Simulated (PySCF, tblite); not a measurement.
# C4H11N: protonation, NMR shifts, part 2 of 4

tblite 0.8.0 and PySCF 2.14.0. Atoms count from 0. Earlier steps stand in the parts before.

## (7) Geometry optimisation with GFN2-xTB

This step treats C₄H₁₂N+, `CC[NH+](C)C`.

The job: settings as JSON, then the geometry in Å.

```
{"job": {"kind": "relax", "xc": "GFN2-xTB", "basis": "xTB"}, "charge": 1, "multiplicity": 1}
C      1.597600    -0.813400     0.071900
C      0.804500     0.234300    -0.772000
N     -0.521300     0.515500    -0.330800
C     -1.471300    -0.547700    -0.506600
C     -0.650700     1.188200     0.945000
H      1.071200    -1.790400     0.061700
H      1.690000    -0.487500     1.116000
H      2.605300    -0.940400    -0.325600
H      1.387600     1.168300    -0.755300
H      0.767000    -0.111400    -1.795200
H     -1.334700    -1.401100     0.230800
H     -1.400400    -0.992000    -1.500400
H     -2.510700    -0.191800    -0.339800
H     -0.406600     0.550800     1.806400
H      0.024700     2.075400     0.962700
H     -1.680200     1.571300     1.092900
H     -0.162800    -0.239600     0.260500
```

The log of the run:

```text
step      E/eV     max force
  0    -464.50079    3.599
  1    -464.82214    1.668
  2    -464.95468    1.430
  3    -465.17939    1.868
  4    -465.40815    1.918
  5    -465.63787    1.878
  6    -465.91474    1.168
  7    -466.11420    0.959
  8    -466.25728    1.135
  9    -466.44814    0.997
 10    -466.58088    0.947
 11    -466.73758    0.903
 12    -466.86975    1.226
 13    -466.98472    1.180
 14    -467.07302    0.692
 15    -467.12405    0.481
 16    -467.15698    0.616
 17    -467.19097    0.608
 18    -467.21223    0.334
 19    -467.22600    0.274
 20    -467.23835    0.238
 21    -467.25171    0.334
 22    -467.26141    0.249
 23    -467.26668    0.179
 24    -467.26984    0.141
 25    -467.27277    0.152
 26    -467.27509    0.148
 27    -467.27640    0.086
 28    -467.27711    0.060
 29    -467.27761    0.049
 30    -467.27795    0.035
 31    -467.27810    0.026
 32    -467.27817    0.024
 33    -467.27825    0.023
 34    -467.27836    0.030
 35    -467.27849    0.030
 36    -467.27860    0.032
 37    -467.27873    0.036
 38    -467.27894    0.040
 39    -467.27933    0.065
 40    -467.28008    0.092
 41    -467.28144    0.114
 42    -467.28325    0.208
 43    -467.28640    0.237
 44    -467.29320    0.271
 45    -467.29839    0.462
 46    -467.30251    0.583
 47    -467.32271    0.458
 48    -467.32499    0.326
 49    -467.36494    0.370
 50    -467.37678    0.841
 51    -467.40860    0.422
 52    -467.43747    0.318
 53    -467.45457    0.359
 54    -467.46790    0.243
 55    -467.47684    0.511
 56    -467.48922    0.231
 57    -467.49408    0.197
 58    -467.50076    0.219
 59    -467.50433    0.238
 60    -467.50874    0.175
 61    -467.51256    0.149
 62    -467.51508    0.133
 63    -467.51856    0.144
 64    -467.52181    0.177
 65    -467.52368    0.164
 66    -467.52688    0.126
 67    -467.53169    0.200
 68    -467.53613    0.167
 69    -467.53890    0.129
 70    -467.54105    0.149
 71    -467.54439    0.199
 72    -467.54920    0.265
 73    -467.55611    0.250
 74    -467.56418    0.231
 75    -467.57025    0.340
 76    -467.57825    0.404
 77    -467.58742    0.318
 78    -467.60261    0.291
 79    -467.60842    0.165
 80    -467.61775    0.154
 81    -467.62565    0.214
 82    -467.63032    0.143
 83    -467.63425    0.145
 84    -467.63800    0.131
 85    -467.64089    0.123
 86    -467.64296    0.140
 87    -467.64492    0.082
 88    -467.64602    0.062
 89    -467.64673    0.067
 90    -467.64735    0.062
 91    -467.64798    0.050
 92    -467.64852    0.054
 93    -467.64901    0.053
 94    -467.64948    0.065
 95    -467.64997    0.056
 96    -467.65046    0.042
 97    -467.65085    0.045
 98    -467.65113    0.049
 99    -467.65142    0.041
100    -467.65178    0.038
101    -467.65213    0.036
102    -467.65236    0.042
103    -467.65252    0.040
104    -467.65271    0.033
105    -467.65303    0.039
106    -467.65351    0.060
107    -467.65415    0.079
108    -467.65491    0.079
109    -467.65593    0.090
110    -467.65763    0.124
111    -467.66033    0.180
112    -467.66420    0.228
113    -467.66961    0.259
114    -467.67184    0.250
115    -467.67771    0.262
116    -467.68091    0.169
117    -467.68456    0.092
118    -467.68837    0.151
119    -467.69086    0.135
120    -467.69355    0.095
121    -467.69520    0.090
122    -467.69619    0.082
123    -467.69729    0.071
124    -467.69795    0.077
125    -467.69885    0.034
126    -467.69910    0.033
127    -467.69921    0.023
128    -467.69927    0.018
129    -467.69931    0.015
130    -467.69935    0.016
131    -467.69939    0.018
132    -467.69944    0.021
133    -467.69952    0.018
134    -467.69963    0.026
135    -467.69977    0.029
136    -467.69990    0.026
137    -467.70002    0.024
138    -467.70012    0.025
139    -467.70023    0.025
140    -467.70033    0.018
141    -467.70039    0.011
142    -467.70042    0.012
143    -467.70044    0.013
144    -467.70047    0.013
145    -467.70050    0.013
146    -467.70053    0.016
147    -467.70055    0.014
148    -467.70058    0.014
149    -467.70063    0.017
150    -467.70069    0.019
151    -467.70076    0.015
152    -467.70080    0.014
153    -467.70083    0.013
154    -467.70085    0.011
155    -467.70087    0.007
```

Step by step: (not every step is listed)

```
step  energy from step 0 (eV)  largest force (eV/Å)
   0                   0.0000                3.5991
   1                  -0.3213                1.6682
   2                  -0.4539                1.4296
   3                  -0.6786                1.8685
   4                  -0.9074                1.9178
   5                  -1.1371                1.8778
   6                  -1.4139                1.1677
   7                  -1.6134                0.9589
   8                  -1.7565                1.1353
  22                  -2.7606                0.2487
  36                  -2.7778                0.0321
  50                  -2.8760                0.8410
  64                  -3.0210                0.1771
  78                  -3.1018                0.2908
  92                  -3.1477                0.0537
 106                  -3.1527                0.0599
 120                  -3.1928                0.0950
 134                  -3.1988                0.0257
 148                  -3.1998                0.0136
 150                  -3.1999                0.0190
 151                  -3.2000                0.0154
 152                  -3.2000                0.0136
 153                  -3.2000                0.0133
 154                  -3.2001                0.0109
 155                  -3.2001                0.0068
```

Distances of close pairs at the start and the end, largest changes first:

```
  bond  before (Å)  after (Å)  change (Å)
 C1–N2       1.425      1.492      +0.066
C3–H10       1.136      1.089      -0.048
 C0–C1       1.562      1.519      -0.043
 N2–C3       1.437      1.474      +0.038
C4–H14       1.115      1.087      -0.028
 N2–C4       1.448      1.474      +0.026
C3–H12       1.111      1.089      -0.022
 C0–H5       1.110      1.088      -0.022
```

The next job starts from the end point, and lists it.

## (8) Harmonic vibrations with GFN2-xTB

The job: settings as JSON, then the geometry in Å.

```
{"job": {"kind": "ir", "xc": "GFN2-xTB", "basis": "xTB"}, "charge": 1, "multiplicity": 1}
C      2.000963    -0.348654    -0.072783
C      0.662440    -0.124520    -0.754319
N     -0.485362    -0.241084     0.191329
C     -1.763837    -0.362534    -0.532708
C     -0.537689     0.879011     1.148190
H      2.026022    -1.304854     0.445788
H      2.246848     0.443658     0.627812
H      2.781015    -0.364933    -0.829046
H      0.625042     0.864982    -1.213555
H      0.525265    -0.873203    -1.537101
H     -2.588967    -0.467603     0.169449
H     -1.751456    -1.232450    -1.186777
H     -1.929308     0.528591    -1.136265
H     -1.366421     0.744043     1.840859
H      0.384492     0.936731     1.721071
H     -0.680511     1.814587     0.609912
H     -0.339426    -1.103473     0.730360
```

The log of the run:

```text
mode    cm-1     km/mol
  1      65.6      0.84
  2     201.6      0.14
  3     221.9      0.31
  4     256.4      0.04
  5     286.7      1.23
  6     388.5      0.06
  7     418.9      0.67
  8     474.6      0.45
  9     810.6      7.37
 10     844.3      5.92
 11     967.9      8.43
 12     996.5     19.68
 13    1019.2     48.08
 14    1027.8      0.25
 15    1051.8      3.86
 16    1086.4      0.25
 17    1164.3      0.46
 18    1193.5      0.98
 19    1196.3      0.65
 20    1251.1      1.55
 21    1280.1     27.07
 22    1309.3     28.33
 23    1331.2      5.61
 24    1408.4     16.12
 25    1423.4      5.99
 26    1423.7     26.89
 27    1440.5      3.50
 28    1450.4      5.39
 29    1461.6     29.16
 30    1462.2     19.54
 31    1463.9     49.96
 32    1474.7     13.66
 33    1491.0     15.17
 34    3001.5      2.16
 35    3010.1      3.30
 36    3045.0     12.36
 37    3050.0      0.09
 38    3051.1      0.08
 39    3052.4      0.69
 40    3056.0      1.20
 41    3056.2      0.80
 42    3064.7      5.28
 43    3070.1      2.46
 44    3074.4      3.28
 45    3189.2     16.74
ZPE 419.081  H(298)-E 439.930  G(298)-E 340.962 kJ/mol  S 331.94 J/(mol K)
```

Which atoms move in the most intense modes:

```
cm⁻¹  km/mol                                   atoms
 996    19.7  H15 16 %, H12 15 %, H14 15 %, H11 12 %
1019    48.1              H8 18 %, H7 15 %, H16 10 %
1280    27.1              H16 52 %, N2 13 %, H9 11 %
1309    28.3              H16 48 %, N2 21 %, H8 10 %
1424    26.9      H7 23 %, H5 21 %, H6 18 %, C0 14 %
1462    29.2            H15 27 %, H13 15 %, H12 14 %
1462    19.5              H9 26 %, H8 26 %, H12 21 %
1464    50.0  H11 22 %, H10 21 %, H13 19 %, H14 16 %
```

## (9) Optimising the geometry at PBE0-D3(BJ)/def2-SVP

This step treats C₄H₁₂N+, `CC[NH+](C)C`.

The job, as its differences from that of step 8:

```diff
@@ -1,2 +1,2 @@
-{"job": {"kind": "ir", "xc": "GFN2-xTB", "basis": "xTB"}, "charge": 1, "multiplicity": 1}
+{"job": {"xc": "PBE0", "basis": "def2-SVP", "d3": "d3bj", "grid": 1, "kind": "geom"}, "charge": 1, "multiplicity": 1}
 C      2.000963    -0.348654    -0.072783
```

The log of the run:

```text
step   0  E = -213.75606497  max force = 0.017344
step   1  E = -213.75780262  max force = 0.003620
step   2  E = -213.75783664  max force = 0.000235
step   3  E = -213.75784063  max force = 0.000593
step   4  E = -213.75783356  max force = 0.000500
step   5  E = -213.75782698  max force = 0.000157
step   6  E = -213.75783055  max force = 0.000145
step   7  E = -213.75783239  max force = 0.000139
optimisation converged
```

Run time: 35 s. Hardware: 1 thread of Arm Neoverse V2, shared host; peak memory 0.57 GiB.

The steps of the relaxation:

```
step  energy from step 0 (eV)  largest force component (eV/Å)
   0                   0.0000                          0.8919
   1                  -0.0473                          0.1861
   2                  -0.0482                          0.0121
   3                  -0.0483                          0.0305
   4                  -0.0481                          0.0257
   5                  -0.0479                          0.0081
   6                  -0.0480                          0.0075
   7                  -0.0481                          0.0071
```

Close pairs (by a distance rule), those that changed most:

```
  bond  before (Å)  after (Å)  change (Å)
 C1–N2       1.492      1.506      +0.015
 C0–H5       1.088      1.101      +0.013
 N2–C4       1.474      1.487      +0.013
 N2–C3       1.474      1.487      +0.013
 C0–H6       1.086      1.099      +0.013
 C0–H7       1.087      1.099      +0.012
 C0–C1       1.519      1.510      -0.009
C4–H15       1.089      1.098      +0.009
```

The next job starts from the end point, and lists it.

```
                         at the end point                value
  point group (found at 0.08 Å tolerance)                   C1
rotational constants (GHz, main isotopes)  7.611, 3.480, 2.674
```

## (10) Harmonic vibrations (C4H12N+): PBE0-D3(BJ)/def2-SVP

The job: settings as JSON, then the geometry in Å.

```
{"job": {"xc": "PBE0", "basis": "def2-SVP", "d3": "d3bj", "grid": 2, "kind": "hessian"}, "charge": 1, "multiplicity": 1}
C      2.014380    -0.265224    -0.071051
C      0.676730    -0.130942    -0.758287
N     -0.496239    -0.258743     0.178337
C     -1.778147    -0.354214    -0.569343
C     -0.544340     0.818025     1.202611
H      2.101705    -1.213019     0.483271
H      2.238983     0.570277     0.605942
H      2.798007    -0.272078    -0.841684
H      0.561471     0.840760    -1.261471
H      0.541286    -0.916959    -1.514884
H     -2.603892    -0.484224     0.140707
H     -1.734757    -1.209020    -1.255115
H     -1.921261     0.572207    -1.139734
H     -1.406119     0.648686     1.859452
H      0.378133     0.807306     1.792994
H     -0.650363     1.783299     0.691051
H     -0.370288    -1.146052     0.681429
```

The log of the run:

```text
coarse grid: 12848 points
cycle   1  E = -213.6919724390  dE =  4.728e-01  |g| = 3.936e-01  |ddm| = 3.686e+00
cycle   2  E = -213.6738883510  dE =  1.808e-02  |g| = 5.159e-01  |ddm| = 8.387e-01
cycle   3  E = -213.7301054918  dE = -5.622e-02  |g| = 4.040e-02  |ddm| = 3.805e-01
cycle   4  E = -213.7303886352  dE = -2.831e-04  |g| = 1.852e-02  |ddm| = 4.786e-02
cycle   5  E = -213.7304678406  dE = -7.921e-05  |g| = 3.683e-03  |ddm| = 1.731e-02
cycle   6  E = -213.7304711784  dE = -3.338e-06  |g| = 5.434e-04  |ddm| = 4.005e-03
final grid: 120288 points
cycle   7  E = -213.7578224319  dE = -3.797e-05  |g| = 7.929e-03  |ddm| = 2.810e-02
cycle   8  E = -213.7578212681  dE =  1.164e-06  |g| = 8.262e-03  |ddm| = 1.447e-02
cycle   9  E = -213.7578391670  dE = -1.790e-05  |g| = 3.990e-04  |ddm| = 7.489e-03
cycle  10  E = -213.7578391961  dE = -2.916e-08  |g| = 1.893e-04  |ddm| = 4.611e-04
cycle  11  E = -213.7578392034  dE = -7.243e-09  |g| = 3.653e-05  |ddm| = 1.496e-04
cycle  12  E = -213.7578392036  dE = -2.414e-10  |g| = 1.294e-05  |ddm| = 3.660e-05
cycle  13  E = -213.7578392037  dE = -4.025e-11  |g| = 1.419e-06  |ddm| = 1.173e-05
converged SCF energy = -213.7578392037

mode    cm-1
  1      86.3
  2     211.0
  3     231.1
  4     267.1
  5     290.4
  6     399.1
  7     435.4
  8     480.4
  9     786.3
 10     819.5
 11     946.9
 12    1014.5
 13    1034.5
 14    1049.4
 15    1077.5
 16    1094.8
 17    1204.3
 18    1229.1
 19    1247.7
 20    1325.8
 21    1371.5
 22    1409.2
 23    1419.2
 24    1423.6
 25    1428.7
 26    1451.6
 27    1455.7
 28    1464.7
 29    1472.0
 30    1477.2
 31    1481.3
 32    1487.8
 33    1492.3
 34    3072.3
 35    3094.4
 36    3099.2
 37    3103.6
 38    3163.4
 39    3176.2
 40    3188.0
 41    3216.3
 42    3217.5
 43    3220.2
 44    3231.6
 45    3459.8
ZPE 432.501  H(298)-E 452.985  G(298)-E 354.684 kJ/mol  S 329.70 J/(mol K)
```

It took 5.1 min on 1 thread of Arm Neoverse V2, shared host; peak memory 1.8 GiB.

Zero-point energy 432.50 kJ/mol (xTB gave 419.08).

## (11) Single point (C4H12N+): wB97X-D3(BJ)/def2-TZVP

Geometry: PBE0-D3(BJ)/def2-SVP.

The job, as its differences from that of step 10:

```diff
@@ -1,2 +1,2 @@
-{"job": {"xc": "PBE0", "basis": "def2-SVP", "d3": "d3bj", "grid": 2, "kind": "hessian"}, "charge": 1, "multiplicity": 1}
+{"job": {"kind": "sp", "xc": "wB97X", "basis": "def2-TZVP", "d3": "d3bj", "grid": 2}, "charge": 1, "multiplicity": 1}
 C      2.014380    -0.265224    -0.071051
```

The log of the run:

```text
coarse grid: 12848 points
cycle   1  E = -214.3246752835  dE =  7.961e-01  |g| = 4.499e-01  |ddm| = 2.552e+00
cycle   2  E = -214.3463896601  dE = -2.171e-02  |g| = 4.174e-01  |ddm| = 5.914e-01
cycle   3  E = -214.3804847442  dE = -3.410e-02  |g| = 4.143e-02  |ddm| = 2.030e-01
cycle   4  E = -214.3808510772  dE = -3.663e-04  |g| = 1.786e-02  |ddm| = 6.792e-02
cycle   5  E = -214.3809227440  dE = -7.167e-05  |g| = 2.925e-03  |ddm| = 1.729e-02
cycle   6  E = -214.3809249882  dE = -2.244e-06  |g| = 6.967e-04  |ddm| = 5.684e-03
final grid: 120288 points
cycle   7  E = -214.3629943857  dE = -6.093e-05  |g| = 3.391e-03  |ddm| = 3.407e-02
cycle   8  E = -214.3629962925  dE = -1.907e-06  |g| = 2.027e-03  |ddm| = 4.466e-03
cycle   9  E = -214.3629971513  dE = -8.588e-07  |g| = 3.083e-04  |ddm| = 1.265e-03
cycle  10  E = -214.3629971730  dE = -2.169e-08  |g| = 1.617e-04  |ddm| = 4.467e-04
cycle  11  E = -214.3629971784  dE = -5.353e-09  |g| = 2.443e-05  |ddm| = 1.075e-04
converged SCF energy = -214.3629971784
```

Run time: 10 s. Hardware: 1 thread of Arm Neoverse V2, shared host; peak memory 0.75 GiB.

## (12) Single point (C4H11N): wB97X-D3(BJ)/def2-TZVP in chloroform

Geometry: PBE0-D3(BJ)/def2-SVP.

The job: settings as JSON, then the geometry in Å.

```
{"job": {"kind": "sp", "xc": "wB97X", "basis": "def2-TZVP", "d3": "d3bj", "grid": 2, "solvent": "chloroform"}, "charge": 0, "multiplicity": 1}
C      1.581330    -0.807234     0.077138
C      0.815193     0.225650    -0.748959
N     -0.538794     0.523157    -0.333974
C     -1.468800    -0.562371    -0.486031
C     -0.647456     1.192008     0.933685
H      1.082189    -1.788718     0.070445
H      1.689613    -0.493285     1.127018
H      2.593844    -0.949441    -0.330648
H      1.378634     1.175141    -0.754067
H      0.776359    -0.108769    -1.800535
H     -1.327734    -1.397141     0.237663
H     -1.391935    -0.985334    -1.500283
H     -2.499573    -0.194188    -0.356380
H     -0.414067     0.552674     1.815320
H      0.032134     2.058517     0.962188
H     -1.673786     1.569367     1.071926
```

The log of the run:

```text
final grid: 114920 points
cycle   1  E = -213.9811137503  dE = -1.382e-04  |g| = 7.309e-03  |ddm| = 7.271e-02
cycle   2  E = -213.9811258798  dE = -1.213e-05  |g| = 5.631e-03  |ddm| = 2.177e-02
cycle   3  E = -213.9811325880  dE = -6.708e-06  |g| = 1.171e-03  |ddm| = 5.447e-03
cycle   4  E = -213.9811332851  dE = -6.970e-07  |g| = 4.169e-04  |ddm| = 4.921e-03
cycle   5  E = -213.9811333928  dE = -1.077e-07  |g| = 1.081e-04  |ddm| = 2.539e-03
cycle   6  E = -213.9811333988  dE = -6.021e-09  |g| = 3.328e-05  |ddm| = 4.460e-04
converged SCF energy = -213.9811333988
```

Wall time 9.1 s (1 thread of Arm Neoverse V2, shared host); peak memory 0.85 GiB.

(Part 2 of 4 ends here.)
